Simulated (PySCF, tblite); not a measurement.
# AlBH6: changes of charge, part 2 of 2

tblite 0.8.0 and PySCF 2.14.0. Atoms count from 0. The steps go on from the part before.

## Step 13: Single point (AlBH6+ (doublet)): TPSSh-D3(BJ)/ma-def2-SVP in dichloromethane

Geometry: PBE0-D3(BJ)/def2-SVP.

The job: settings as JSON, then the geometry in Å.

```
{"job": {"kind": "sp", "xc": "TPSSh", "basis": "ma-def2-SVP", "d3": "d3bj", "grid": 3, "solvent": "dichloromethane"}, "charge": 1, "multiplicity": 2}
Al    -0.717725    -0.329753    -0.201784
H      0.559025     0.730028    -0.930554
B      0.973665     0.462369     0.257093
H      0.948847    -0.822071     0.318044
H     -1.428495    -1.379380    -1.310351
H     -2.329126    -0.419095     0.197382
H      0.023584     0.838246     1.020698
H      2.039972     0.933384     0.509967
```

Output:

```text
final grid: 92080 points
cycle   1  E = -270.5313627968  dE = -1.326e-03  |g| = 2.385e-02  |ddm| = 1.505e-01
cycle   2  E = -270.5314705478  dE = -1.078e-04  |g| = 2.142e-02  |ddm| = 7.959e-02
cycle   3  E = -270.5318341619  dE = -3.636e-04  |g| = 1.964e-03  |ddm| = 3.173e-02
cycle   4  E = -270.5318369528  dE = -2.791e-06  |g| = 2.100e-04  |ddm| = 2.768e-03
cycle   5  E = -270.5318369983  dE = -4.548e-08  |g| = 4.266e-05  |ddm| = 5.714e-04
cycle   6  E = -270.5318370009  dE = -2.591e-09  |g| = 9.045e-06  |ddm| = 1.300e-04
converged SCF energy = -270.5318370009
```

It took 4 s on 1 thread of Arm Neoverse V2, shared host.

## Step 14: Changes of charge: TPSSh-D3(BJ)/ma-def2-SVP

This step combines the energies above: geometries from PBE0-D3(BJ)/def2-SVP, zero-point and thermal terms from GFN2-xTB.

The job: settings as JSON, then the geometry in Å.

```
{"job": {"kind": "rx", "dirs": [1], "deep": 3, "geom": {"xc": "PBE0", "basis": "def2-SVP", "d3": "d3bj", "grid": 1}, "level": {"xc": "TPSSh", "basis": "ma-def2-SVP", "d3": "d3bj", "grid": 3, "solvents": ["dichloromethane"]}}, "charge": 0, "multiplicity": 1}
Al    -0.916568    -0.502314    -0.456833
H      0.076870     0.950341    -0.524088
B      0.839595     0.451690     0.389955
H      0.387921    -0.714979     0.706713
H     -0.685213    -1.408136    -1.729298
H     -2.290008    -0.215846     0.266949
H      0.713584     1.151346     1.366401
H      1.925676     0.283435    -0.109909
```

Output (the driver's rows laid out field by field):

```text
ionisation and electron attachment, TPSSh-D3(BJ)/ma-def2-SVP // PBE0-D3(BJ)/def2-SVP

row 1
  change                  oxidation
  charge                  1
  multiplicity            2
  vertical_ev             10.9687
  vertical_s2             0.762
  formula                 AlBH6
  kept                    yes
  pieces                  1
  point_group             Cs
  adiabatic_electronic_ev 10.296
  adiabatic_ev            10.1915
  free_energy_ev          10.1285
  s2                      0.764
  bonds_moved             0 2 2.171 1.923; 0 4 1.579 1.684; 0 5 1.579 1.663; 2 6 1.208 1.276
  spin_on                 4 H 0.468; 5 H 0.424
  charge_moved            0 Al 0.29; 4 H 0.25; 5 H 0.232; 7 H 0.101
  vertical_back_ev        8.7257
  relaxation_parent_ev    1.5703
  relaxation_ion_ev       0.6728
  reorganisation_ev       2.2431
  solution                solvent dichloromethane, absolute_potential_v 7.5836, solvation_parent_kj -14.6, solvation_ion_kj -260.15
```

Run time: 85 s. Hardware: 1 thread of Arm Neoverse V2, shared host.

Energy taken up on oxidation, or given off on reduction (eV; adiabatic with zero-point energy):

| change | product | vertical | adiabatic | free energy | reorganisation | ⟨S²⟩ |
| --- | --- | --- | --- | --- | --- | --- |
| oxidation (multiplicity 2) | AlBH6 | 10.97 | 10.19 | 10.13 | 2.24 | 0.76 |

On oxidation to multiplicity 2 charge changes most on Al0 (+0.29 e), H4 (+0.25 e), H5 (+0.23 e); the spin sits on H4 (0.47), H5 (0.42); the bond Al0–B2 goes from 2.171 to 1.923 Å; the absolute potential is 7.58 V in dichloromethane.

## Step 15: Single point (AlBH6): PBE-D3(BJ)/ma-def2-SVP

Geometry: PBE0-D3(BJ)/def2-SVP.

The job: settings as JSON, then the geometry in Å.

```
{"job": {"kind": "sp", "xc": "PBE", "basis": "ma-def2-SVP", "d3": "d3bj", "grid": 2}, "charge": 0, "multiplicity": 1}
Al    -0.916568    -0.502314    -0.456833
H      0.076870     0.950341    -0.524088
B      0.839595     0.451690     0.389955
H      0.387921    -0.714979     0.706713
H     -0.685213    -1.408136    -1.729298
H     -2.290008    -0.215846     0.266949
H      0.713584     1.151346     1.366401
H      1.925676     0.283435    -0.109909
```

Output:

```text
coarse grid: 6432 points
cycle   1  E = -270.4669146738  dE = -2.180e-01  |g| = 3.402e-01  |ddm| = 2.422e+00
cycle   2  E = -270.4417247189  dE =  2.519e-02  |g| = 4.167e-01  |ddm| = 1.029e+00
cycle   3  E = -270.5122892373  dE = -7.056e-02  |g| = 3.580e-02  |ddm| = 6.160e-01
cycle   4  E = -270.5129224831  dE = -6.332e-04  |g| = 6.102e-03  |ddm| = 7.489e-02
cycle   5  E = -270.5129400579  dE = -1.757e-05  |g| = 1.839e-03  |ddm| = 1.486e-02
cycle   6  E = -270.5129415178  dE = -1.460e-06  |g| = 2.032e-04  |ddm| = 3.919e-03
final grid: 55336 points
cycle   7  E = -270.5658161935  dE = -1.274e-05  |g| = 3.391e-03  |ddm| = 1.884e-02
cycle   8  E = -270.5658132668  dE =  2.927e-06  |g| = 4.347e-03  |ddm| = 8.688e-03
cycle   9  E = -270.5658203180  dE = -7.051e-06  |g| = 2.530e-04  |ddm| = 5.188e-03
cycle  10  E = -270.5658203483  dE = -3.035e-08  |g| = 5.415e-05  |ddm| = 6.137e-04
cycle  11  E = -270.5658203495  dE = -1.197e-09  |g| = 6.442e-06  |ddm| = 1.147e-04
converged SCF energy = -270.5658203495
```

Run time: 1.4 s. Hardware: 1 thread of Arm Neoverse V2, shared host.

## Step 16: Single point (AlBH₆+ (doublet)): PBE-D3(BJ)/ma-def2-SVP

Geometry: PBE0-D3(BJ)/def2-SVP, that of another charge or spin state.

Settings changed since step 15:

```diff
@@ -1,2 +1,2 @@
-{"job": {"kind": "sp", "xc": "PBE", "basis": "ma-def2-SVP", "d3": "d3bj", "grid": 2}, "charge": 0, "multiplicity": 1}
+{"job": {"kind": "sp", "xc": "PBE", "basis": "ma-def2-SVP", "d3": "d3bj", "grid": 2}, "charge": 1, "multiplicity": 2}
 Al    -0.916568    -0.502314    -0.456833
```

Output:

```text
final grid: 55336 points
cycle   1  E = -270.0473242398  dE =  1.023e-01  |g| = 2.900e-01  |ddm| = 6.459e-01
cycle   2  E = -269.8100868546  dE =  2.372e-01  |g| = 5.956e-01  |ddm| = 1.235e+00
cycle   3  E = -270.1145296918  dE = -3.044e-01  |g| = 1.969e-01  |ddm| = 7.212e-01
cycle   4  E = -270.1749342592  dE = -6.040e-02  |g| = 2.673e-02  |ddm| = 4.045e-01
cycle   5  E = -270.1758778194  dE = -9.436e-04  |g| = 6.665e-03  |ddm| = 5.014e-02
cycle   6  E = -270.1758526012  dE =  2.522e-05  |g| = 7.049e-03  |ddm| = 2.627e-02
cycle   7  E = -270.1759104897  dE = -5.789e-05  |g| = 3.579e-03  |ddm| = 2.294e-02
cycle   8  E = -270.1759302605  dE = -1.977e-05  |g| = 2.081e-04  |ddm| = 8.188e-03
cycle   9  E = -270.1759302963  dE = -3.582e-08  |g| = 1.561e-04  |ddm| = 5.867e-04
cycle  10  E = -270.1759303177  dE = -2.143e-08  |g| = 7.198e-05  |ddm| = 2.983e-04
cycle  11  E = -270.1759303226  dE = -4.926e-09  |g| = 3.303e-05  |ddm| = 1.048e-04
converged SCF energy = -270.1759303226
```

It took 8.9 s on 1 thread of Arm Neoverse V2, shared host.

## Step 17: Single point (AlBH6): PBE-D3(BJ)/ma-def2-SVP

Geometry: PBE0-D3(BJ)/def2-SVP, that of another charge or spin state.

The job: settings as JSON, then the geometry in Å.

```
{"job": {"kind": "sp", "xc": "PBE", "basis": "ma-def2-SVP", "d3": "d3bj", "grid": 2}, "charge": 0, "multiplicity": 1}
Al    -0.717725    -0.329753    -0.201784
H      0.559025     0.730028    -0.930554
B      0.973665     0.462369     0.257093
H      0.948847    -0.822071     0.318044
H     -1.428495    -1.379380    -1.310351
H     -2.329126    -0.419095     0.197382
H      0.023584     0.838246     1.020698
H      2.039972     0.933384     0.509967
```

Output:

```text
coarse grid: 6432 points
cycle   1  E = -270.4141149361  dE = -9.311e-02  |g| = 3.375e-01  |ddm| = 2.555e+00
cycle   2  E = -270.4074886996  dE =  6.626e-03  |g| = 3.591e-01  |ddm| = 1.068e+00
cycle   3  E = -270.4592439190  dE = -5.176e-02  |g| = 3.376e-02  |ddm| = 5.829e-01
cycle   4  E = -270.4597104805  dE = -4.666e-04  |g| = 1.039e-02  |ddm| = 7.250e-02
cycle   5  E = -270.4597741350  dE = -6.365e-05  |g| = 2.747e-03  |ddm| = 3.170e-02
cycle   6  E = -270.4597774479  dE = -3.313e-06  |g| = 3.876e-04  |ddm| = 5.342e-03
final grid: 55336 points
cycle   7  E = -270.5127763980  dE = -1.363e-05  |g| = 2.686e-03  |ddm| = 2.095e-02
cycle   8  E = -270.5127747093  dE =  1.689e-06  |g| = 3.391e-03  |ddm| = 7.251e-03
cycle   9  E = -270.5127789408  dE = -4.232e-06  |g| = 2.722e-04  |ddm| = 4.200e-03
cycle  10  E = -270.5127789726  dE = -3.182e-08  |g| = 6.008e-05  |ddm| = 5.800e-04
cycle  11  E = -270.5127789746  dE = -2.011e-09  |g| = 1.043e-05  |ddm| = 1.672e-04
converged SCF energy = -270.5127789746
```

Run time: 1.4 s. Hardware: 1 thread of Arm Neoverse V2, shared host.

## Step 18: Single point (AlBH6+ (doublet)): PBE-D3(BJ)/ma-def2-SVP

Geometry: PBE0-D3(BJ)/def2-SVP.

Settings changed since step 17:

```diff
@@ -1,2 +1,2 @@
-{"job": {"kind": "sp", "xc": "PBE", "basis": "ma-def2-SVP", "d3": "d3bj", "grid": 2}, "charge": 0, "multiplicity": 1}
+{"job": {"kind": "sp", "xc": "PBE", "basis": "ma-def2-SVP", "d3": "d3bj", "grid": 2}, "charge": 1, "multiplicity": 2}
 Al    -0.717725    -0.329753    -0.201784
```

Output:

```text
final grid: 55336 points
cycle   1  E = -270.1553959443  dE =  4.830e-03  |g| = 1.794e-01  |ddm| = 6.501e-01
cycle   2  E = -270.1388664899  dE =  1.653e-02  |g| = 2.427e-01  |ddm| = 6.835e-01
cycle   3  E = -270.1937409542  dE = -5.487e-02  |g| = 3.193e-02  |ddm| = 3.489e-01
cycle   4  E = -270.1947790716  dE = -1.038e-03  |g| = 7.693e-03  |ddm| = 7.405e-02
cycle   5  E = -270.1948255473  dE = -4.648e-05  |g| = 1.808e-03  |ddm| = 1.120e-02
cycle   6  E = -270.1948283949  dE = -2.848e-06  |g| = 6.223e-04  |ddm| = 3.703e-03
cycle   7  E = -270.1948288115  dE = -4.167e-07  |g| = 1.640e-04  |ddm| = 1.670e-03
cycle   8  E = -270.1948288373  dE = -2.582e-08  |g| = 7.905e-05  |ddm| = 5.186e-04
cycle   9  E = -270.1948288444  dE = -7.079e-09  |g| = 2.006e-05  |ddm| = 1.871e-04
converged SCF energy = -270.1948288444
```

It took 1.9 s on 1 thread of Arm Neoverse V2, shared host.

## Step 19: Single point (AlBH6): PBE-D3(BJ)/ma-def2-SVP in dichloromethane

Geometry: PBE0-D3(BJ)/def2-SVP.

The job: settings as JSON, then the geometry in Å.

```
{"job": {"kind": "sp", "xc": "PBE", "basis": "ma-def2-SVP", "d3": "d3bj", "grid": 2, "solvent": "dichloromethane"}, "charge": 0, "multiplicity": 1}
Al    -0.916568    -0.502314    -0.456833
H      0.076870     0.950341    -0.524088
B      0.839595     0.451690     0.389955
H      0.387921    -0.714979     0.706713
H     -0.685213    -1.408136    -1.729298
H     -2.290008    -0.215846     0.266949
H      0.713584     1.151346     1.366401
H      1.925676     0.283435    -0.109909
```

Output:

```text
final grid: 55336 points
cycle   1  E = -270.5707485673  dE = -4.327e-04  |g| = 2.049e-02  |ddm| = 1.927e-01
cycle   2  E = -270.5707539204  dE = -5.353e-06  |g| = 2.089e-02  |ddm| = 7.913e-02
cycle   3  E = -270.5709306186  dE = -1.767e-04  |g| = 2.825e-03  |ddm| = 3.524e-02
cycle   4  E = -270.5709336882  dE = -3.070e-06  |g| = 3.275e-04  |ddm| = 4.241e-03
cycle   5  E = -270.5709337272  dE = -3.898e-08  |g| = 3.035e-05  |ddm| = 4.040e-04
cycle   6  E = -270.5709337275  dE = -3.360e-10  |g| = 5.258e-06  |ddm| = 8.214e-05
converged SCF energy = -270.5709337275
```

Wall time 0.85 s (1 thread of Arm Neoverse V2, shared host).

## Step 20: Single point (AlBH6+ (doublet)): PBE-D3(BJ)/ma-def2-SVP in dichloromethane

Geometry: PBE0-D3(BJ)/def2-SVP.

The job: settings as JSON, then the geometry in Å.

```
{"job": {"kind": "sp", "xc": "PBE", "basis": "ma-def2-SVP", "d3": "d3bj", "grid": 2, "solvent": "dichloromethane"}, "charge": 1, "multiplicity": 2}
Al    -0.717725    -0.329753    -0.201784
H      0.559025     0.730028    -0.930554
B      0.973665     0.462369     0.257093
H      0.948847    -0.822071     0.318044
H     -1.428495    -1.379380    -1.310351
H     -2.329126    -0.419095     0.197382
H      0.023584     0.838246     1.020698
H      2.039972     0.933384     0.509967
```

Output:

```text
final grid: 55336 points
cycle   1  E = -270.2925999546  dE = -9.113e-04  |g| = 3.168e-02  |ddm| = 1.701e-01
cycle   2  E = -270.2922348698  dE =  3.651e-04  |g| = 3.898e-02  |ddm| = 1.172e-01
cycle   3  E = -270.2934776328  dE = -1.243e-03  |g| = 3.828e-03  |ddm| = 5.749e-02
cycle   4  E = -270.2934886161  dE = -1.098e-05  |g| = 2.826e-04  |ddm| = 6.053e-03
cycle   5  E = -270.2934886814  dE = -6.530e-08  |g| = 4.799e-05  |ddm| = 4.652e-04
cycle   6  E = -270.2934886841  dE = -2.736e-09  |g| = 9.553e-06  |ddm| = 1.213e-04
converged SCF energy = -270.2934886841
```

It took 1.2 s on 1 thread of Arm Neoverse V2, shared host.

## Step 21: Changes of charge: PBE-D3(BJ)/ma-def2-SVP

This step combines the energies above: geometries from PBE0-D3(BJ)/def2-SVP, zero-point and thermal terms from GFN2-xTB.

The job: settings as JSON, then the geometry in Å.

```
{"job": {"kind": "rx", "dirs": [1], "deep": 3, "geom": {"xc": "PBE0", "basis": "def2-SVP", "d3": "d3bj", "grid": 1}, "level": {"xc": "PBE", "basis": "ma-def2-SVP", "d3": "d3bj", "solvents": ["dichloromethane"]}}, "charge": 0, "multiplicity": 1}
Al    -0.916568    -0.502314    -0.456833
H      0.076870     0.950341    -0.524088
B      0.839595     0.451690     0.389955
H      0.387921    -0.714979     0.706713
H     -0.685213    -1.408136    -1.729298
H     -2.290008    -0.215846     0.266949
H      0.713584     1.151346     1.366401
H      1.925676     0.283435    -0.109909
```

Output (the driver's rows laid out field by field):

```text
ionisation and electron attachment, PBE-D3(BJ)/ma-def2-SVP // PBE0-D3(BJ)/def2-SVP

row 1
  change                  oxidation
  charge                  1
  multiplicity            2
  vertical_ev             10.6094
  vertical_s2             0.755
  formula                 AlBH6
  kept                    yes
  pieces                  1
  point_group             Cs
  adiabatic_electronic_ev 10.0952
  adiabatic_ev            9.9907
  free_energy_ev          9.9277
  s2                      0.757
  bonds_moved             0 2 2.171 1.923; 0 4 1.579 1.684; 0 5 1.579 1.663; 2 6 1.208 1.276
  spin_on                 4 H 0.439; 5 H 0.399; 0 Al 0.095
  charge_moved            0 Al 0.301; 4 H 0.234; 5 H 0.219; 7 H 0.1
  vertical_back_ev        8.6519
  relaxation_parent_ev    1.4433
  relaxation_ion_ev       0.5143
  reorganisation_ev       1.9576
  solution                solvent dichloromethane, absolute_potential_v 7.3822, solvation_parent_kj -13.43, solvation_ion_kj -259.03
```

It took 16 s on 1 thread of Arm Neoverse V2, shared host.

Energy taken up on oxidation, or given off on reduction (eV; adiabatic with zero-point energy):

| change | product | vertical | adiabatic | free energy | reorganisation | ⟨S²⟩ |
| --- | --- | --- | --- | --- | --- | --- |
| oxidation (multiplicity 2) | AlBH6 | 10.61 | 9.99 | 9.93 | 1.96 | 0.76 |

On oxidation to multiplicity 2 charge changes most on Al0 (+0.30 e), H4 (+0.23 e), H5 (+0.22 e); the spin sits on H4 (0.44), H5 (0.40), Al0 (0.10); the bond Al0–B2 goes from 2.171 to 1.923 Å; the absolute potential is 7.38 V in dichloromethane.

## Step 22: What came out

This closing draws on all 2 parts.

| quantity | value |
| --- | --- |
| strongest single infrared mode (GFN2-xTB) | 1770 cm⁻¹, 473 km/mol |
| zero-point energy (GFN2-xTB) | 29.9 kcal/mol |
| point group | C2v |
| rotational constants (main isotopes) | 59.81, 9.56, 8.88 GHz |
| surface potential, least and greatest | -0.63 V and 2.84 V |
| ionisation energy (TPSSh-D3(BJ)/ma-def2-SVP) | vertical 10.97 eV, adiabatic 10.19 eV |
| ionisation energy (PBE-D3(BJ)/ma-def2-SVP) | vertical 10.61 eV, adiabatic 9.99 eV |

**Reading.** All 18 modes are real, so the xTB geometry is a minimum. The strongest single mode, at 1770 cm⁻¹, moves mainly H5. Unscaled tight-binding wavenumbers are off by several per cent, some by more. Its intensities can rank the bands wrongly. Over 11 steps the energy fell by 0.157 eV; of the close pairs, B2–H6 changed most, 1.173 to 1.208 Å (PBE0/def2-SVP). By nearest atom (TPSSh/ma-def2-SVP), the HOMO sits on H4, H5 about 35 % each; H6, H7 about 8 % each and the LUMO on Al0 29 %; H1, H4, H5 about 15 % each. At TPSSh-D3(BJ)/ma-def2-SVP, relaxation with the zero-point term after oxidation moves the energy taken up from 10.97 eV (vertical) to 10.19 eV (adiabatic, with zero-point energy).
